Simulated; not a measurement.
Input (CCSD(T)/6-31G*):

Input:
```yaml
crystal:
  periodic: [false, false, false]
  atoms:
    - {symbol: C, position_ang: [-1.07418128, -0.21162505, -0.02193321]}
    - {symbol: O, position_ang: [-0.80426615, -1.25850516, -0.41995211]}
    - {symbol: O, position_ang: [0.06884204, 0.79292447, 0.19070633]}
    - {symbol: H, position_ang: [-1.99935379, 0.30549760, 0.23784596]}
    - {symbol: C, position_ang: [1.50958716, 0.37523867, 0.11783599]}
    - {symbol: H, position_ang: [2.04525726, 1.24843873, -0.23885472]}
    - {symbol: H, position_ang: [1.81242425, 0.05625082, 1.10994200]}
    - {symbol: H, position_ang: [1.53355499, -0.43558812, -0.60121075]}
    - {symbol: H, position_ang: [-0.12092511, 1.56836467, 0.75082691]}
basis:
  gaussian:
    orbitals: 6-31G*
total_charge: 1
magnetization: {spin_polarized: false}
correlation: {method: ccsd_t, electrons: outside_noble_gas}
```

Output:

```
Functional definition: HF
integrals: 0.05 GiB planned
704 factors; integrals over basis functions are off by at most 7.6e-4 eV
mean field: 0.16 GiB planned
mean field evaluation 1: about -6200.8738 eV, gradient 5.1e1 eV
mean field evaluation 2: about -6200.8783 eV, gradient 5.1e1 eV
mean field evaluation 4: about -6205.7744 eV, gradient 4.6e0 eV
mean field evaluation 8: about -6205.8489 eV, gradient 3.3e-1 eV
mean field evaluation 16: about -6205.7682 eV, gradient 4.6e0 eV
mean field -6205.84990609 eV, -228.0607775727 hartree, gradient 3.4e-6 eV, S^2 0.000000; 0 other end points of the search recorded, 0 dependent functions left out
4 core orbitals not correlated
reference -6205.84990609 eV, -228.0607775727 hartree; 12, 12 occupied and 54, 54 virtual orbitals, 704 factors
second order -16.53314359 eV of doubles, -0.00000000 eV of singles
coupled cluster: 0.19 GiB planned
cycle   1  -16.56995127 eV  change   -3.7e-2 eV  update   1.1e-1
cycle   2  -17.07878131 eV  change   -5.1e-1 eV  update   3.4e-2
cycle   3  -17.22724097 eV  change   -1.5e-1 eV  update   1.9e-2
cycle   4  -17.22302650 eV  change    4.2e-3 eV  update   4.5e-3
cycle   5  -17.22250352 eV  change    5.2e-4 eV  update   2.0e-3
cycle   6  -17.22333134 eV  change   -8.3e-4 eV  update   6.4e-4
cycle   7  -17.22284926 eV  change    4.8e-4 eV  update   2.7e-4
cycle   8  -17.22269586 eV  change    1.5e-4 eV  update   9.4e-5
cycle   9  -17.22275992 eV  change   -6.4e-5 eV  update   3.3e-5
cycle  10  -17.22275154 eV  change    8.4e-6 eV  update   1.4e-5
perturbative correction -0.51728763 eV, -0.0190099698 hartree
Total energy: -6223.58994527 eV, -228.7127119877 hartree
```

It need not be the lowest isomer of its formula.
